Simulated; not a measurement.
We consider rock-salt MnSe, described by PBEsol (PAW).

Run with plane-wave cutoff 500 eV, 12×12×12 k mesh, Fermi–Dirac smearing 0.05 eV, ferromagnetic order (one Mn per cell), scalar-relativistic PAW data made under PBE.

Cell (relaxed at this level):

```cif
data_Mn4Se4
_chemical_formula_sum 'Mn4 Se4'
_space_group_name_H-M_alt 'Fm-3m'
_space_group_IT_number 225
_space_group_name_Hall '-F 4 2 3'
_cell_length_a 5.23084
_cell_length_b 5.23084
_cell_length_c 5.23084
_cell_angle_alpha 90.000
_cell_angle_beta 90.000
_cell_angle_gamma 90.000
loop_
_atom_site_label
_atom_site_type_symbol
_atom_site_symmetry_multiplicity
_atom_site_Wyckoff_symbol
_atom_site_fract_x
_atom_site_fract_y
_atom_site_fract_z
_atom_site_occupancy
Mn1 Mn 4 a 0.00000 0.00000 0.00000 1
Se1 Se 4 b 0.50000 0.50000 0.50000 1
```
(The calculation used a cell of 2 atoms; values per cell refer to that cell.)

**Question.** Predict the magnetic moment (largest site, within a sphere).

**Answer.** 
magnetic moment (largest site, within a sphere): 3.92 μB

The run finds no gap.

Note: the ferromagnetic order was assumed, not searched for or taken from measurement, while real rock-salt MnSe orders antiferromagnetically and is a semiconductor, so the moment, the cell and the missing gap are those of the ferromagnetic state; the relaxation could not lower the start's symmetry, so the cell can be a saddle point above a distorted one; the volume lies 11 % below that of the published cell.

Moments are spin moments.
